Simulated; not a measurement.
Input (CCSD(T)/def2-TZVPPD): A basis named .json is the Basis Set Exchange file of that set.

Input:
```yaml
crystal:
  periodic: [false, false, false]
  atoms:
    - {symbol: N, position_ang: [-0.00000000, -0.00000000, -0.13023549]}
    - {symbol: H, position_ang: [0.00000000, 0.00000000, 0.91164840]}
basis:
  gaussian:
    orbitals: def2-TZVPPD.json
total_charge: 1
magnetization: {spin_polarized: true, initial_magnetization: 1}
correlation: {method: ccsd_t, electrons: outside_noble_gas}
```

Output:

```
Functional definition: HF
integrals: 0.03 GiB planned
330 factors; integrals over basis functions are off by at most 8.8e-4 eV
mean field: 0.07 GiB planned
mean field evaluation 1: about -1482.9921 eV, gradient 9.4e0 eV
mean field evaluation 2: about -1482.9921 eV, gradient 9.4e0 eV
mean field evaluation 4: about -1483.3415 eV, gradient 5.7e-1 eV
mean field evaluation 8: about -1483.3439 eV, gradient 2.1e-4 eV
mean field evaluation 16: about -1483.5755 eV, gradient 3.0e-2 eV
mean field evaluation 32: about -1483.3439 eV, gradient 1.4e-5 eV
mean field evaluation 64: about -1483.3437 eV, gradient 1.3e-1 eV
mean field evaluation 96: about -1483.3439 eV, gradient 3.3e-3 eV
mean field evaluation 128: about -1481.2248 eV, gradient 8.2e0 eV
mean field evaluation 160: about -1481.9414 eV, gradient 2.9e0 eV
mean field evaluation 192: about -1482.0183 eV, gradient 9.8e-1 eV
mean field evaluation 224: about -1483.3243 eV, gradient 1.5e0 eV
mean field evaluation 256: about -1481.9953 eV, gradient 4.2e-1 eV
mean field evaluation 288: about -1483.3406 eV, gradient 4.9e-1 eV
mean field evaluation 320: about -1483.5755 eV, gradient 4.8e-4 eV
mean field evaluation 352: about -1480.7970 eV, gradient 1.3e1 eV
mean field -1483.57548993 eV, -54.5203936512 hartree, gradient 1.8e-6 eV, S^2 1.237266; 10 other end points of the search recorded, 0 dependent functions left out
determinant -1483.57548993 eV, -54.5203936512 hartree, with singles and doubles -1486.99090988 eV, -54.6459080193 hartree
determinant -1482.02797288 eV, -54.4635234487 hartree, with singles and doubles -1485.91856157 eV, -54.6064999458 hartree
determinant -1481.99715017 eV, -54.4623907350 hartree, with singles and doubles -1485.80733872 eV, -54.6024125817 hartree
determinant -1483.34393873 eV, -54.5118843018 hartree, with singles and doubles -1487.08792413 eV, -54.6494732275 hartree
1 core orbitals not correlated
reference -1483.57548993 eV, -54.5203936512 hartree; 3, 2 occupied and 50, 51 virtual orbitals, 330 factors
second order -2.67294508 eV of doubles, -0.00000000 eV of singles
coupled cluster: 0.11 GiB planned
cycle   1  -3.38316782 eV  change   -3.4e-1 eV  update   1.8e-2
cycle   2  -3.39386589 eV  change   -1.1e-2 eV  update   7.2e-3
cycle   3  -3.40190618 eV  change   -8.0e-3 eV  update   5.3e-3
cycle   4  -3.40808786 eV  change   -6.2e-3 eV  update   4.7e-3
cycle   5  -3.41927133 eV  change   -1.1e-2 eV  update   4.3e-3
cycle   6  -3.43397249 eV  change   -1.5e-2 eV  update   3.5e-3
cycle   7  -3.43870141 eV  change   -4.7e-3 eV  update   2.7e-3
cycle   8  -3.44439699 eV  change   -5.7e-3 eV  update   2.3e-3
cycle   9  -3.44947773 eV  change   -5.1e-3 eV  update   1.4e-3
cycle  10  -3.45067688 eV  change   -1.2e-3 eV  update   5.4e-4
cycle  11  -3.45048959 eV  change    1.9e-4 eV  update   2.4e-4
cycle  12  -3.45049635 eV  change   -6.8e-6 eV  update   1.0e-4
cycle  13  -3.45050021 eV  change   -3.9e-6 eV  update   6.9e-5
cycle  14  -3.45045802 eV  change    4.2e-5 eV  update   4.0e-5
cycle  15  -3.45042643 eV  change    3.2e-5 eV  update   2.4e-5
cycle  16  -3.45040899 eV  change    1.7e-5 eV  update   1.6e-5
cycle  17  -3.45040897 eV  change    1.8e-8 eV  update   6.9e-6
cycle  18  -3.45040663 eV  change    2.3e-6 eV  update   2.3e-6
coupled cluster: 0.11 GiB planned
perturbative correction -0.08546809 eV, -0.0031408943 hartree
Total energy: -1487.11136464 eV, -54.6503346503 hartree
```

The determinant is spin-contaminated: <S^2> is 1.24 against 0.75 for a pure state. Coupled cluster on it has a large T1 diagnostic, 0.107, and the total energy depends on this choice of reference. The nearly pure determinant at -1483.34 eV (<S^2> 0.757, a saddle point of the mean field) lies lower once singles and doubles are added: -1487.09 against -1486.99 eV, each after a few cycles.
